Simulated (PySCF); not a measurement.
Consider cyanoketene, `N#CC=C=O` (C3HNO). Coordinates in Å; atoms count from 1 in this order:
```
N     2.2757   -0.6725    0.0246
C     1.2290   -0.1796    0.1163
C    -0.0430    0.4304    0.2318
C    -1.1663   -0.2480    0.0132
O    -2.1513   -0.8148   -0.1691
H    -0.1406    1.4851    0.5069
```

Computed at ωB97X-D3(BJ)/ma-def2-TZVP // PBE0-D3(BJ)/def2-SVP with PySCF (density fitting, grid level 2). ωB97X-D3(BJ) is ωB97X-V with D3(BJ) in place of VV10. Thermal corrections: PBE0-D3(BJ)/def2-SVP frequencies, unscaled, ideal gas at 298.15 K and 1 bar, quasi-RRHO entropy.

Q: What are the vertical and the adiabatic ionisation energy for forming the radical cation?

A: 10.30 eV vertical and 10.10 eV adiabatic, the latter with zero-point energy.

Q: Where does the unpaired spin of the relaxed radical cation sit?

A: C3 (alkene carbon) 0.53, N1 (nitrile nitrogen) 0.49, C2 (nitrile carbon) -0.18, O5 (carbonyl oxygen) 0.17 (intrinsic atomic orbital populations).

Q: What oxidation potential follows in dichloromethane (IEF-PCM), given that Fc+/Fc comes at 4.70 V absolute with this functional and basis?

A: In the gas phase ΔG of oxidation is 10.083 eV, and solvation is -25.8 kJ/mol for the parent and -261.9 kJ/mol for the product, so the absolute potential is 7.64 V, or 2.94 V against Fc+/Fc. Fc+/Fc in dichloromethane, 4.70 V, is ωB97X-D3(BJ)/ma-def2-TZVP on PBE0-D3(BJ)/def2-SVP structures with GFN2-xTB thermal terms. Benchmark calculations put it near 5.0 V in acetonitrile and DMSO, so it is about 0.3 V low, and the value against it can read up to that much too high. The solvent is electrostatics only, on gas-phase structures; the absolute scale refers to an electron at rest in vacuum.

Q: How far is −ε(HOMO) from the vertical value by ΔSCF?

A: −ε(HOMO) = 10.19 eV, which is 0.11 eV below the ΔSCF value.

Timing: the PySCF run behind this (6 atoms in its input) took 3 min (wall time) on one thread of Arm Neoverse V1, with a peak memory of 0.63 GiB. The host was shared with other jobs.
